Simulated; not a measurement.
Basis-set extrapolation for C$_{4}$H$_{8}$O, SMILES `CC(C)C=O` (PBE0-D4/def2-TZVP geometry, frozen core). Multiplicity 1, RHF reference.

```tsv
	def2-TZVPP	def2-QZVPP
HF	-231.079358	-231.090084
MP2 correlation	-0.914482	-0.975795
CCSD(T) correlation	-0.993882	not run
```

Energies in hartree. Use E(X) = E(∞) + A·exp(−7.88·√X) for Hartree–Fock and E(X) = E(∞) + B·X^(−2.97) for correlation, with X = 3 and 4, and add CCSD(T) minus MP2 of the smaller set to the MP2 limit.

Task: What is the CCSD(T) energy at the basis-set limit?

Result: HF limit: -231.090084 + (-0.010726) × 0.13774 = -231.09156. MP2 limit: -0.975795 + (-0.061313) × 0.74074 = -1.02121. Higher-order term: -0.993882 − (-0.914482) = -0.07940. Total: -232.19217 hartree, 3.24 eV below CCSD(T)/def2-TZVPP.

Wall times of runs on this molecule (13 atoms): PBE0-D4/def2-TZVPP single point, 2.1 s; PBE0-D4/def2-TZVP vibrational analysis, 2.2 min. They ran on 4 threads of Intel Xeon Platinum 8375C. The hosts were shared, and the program was a development build.
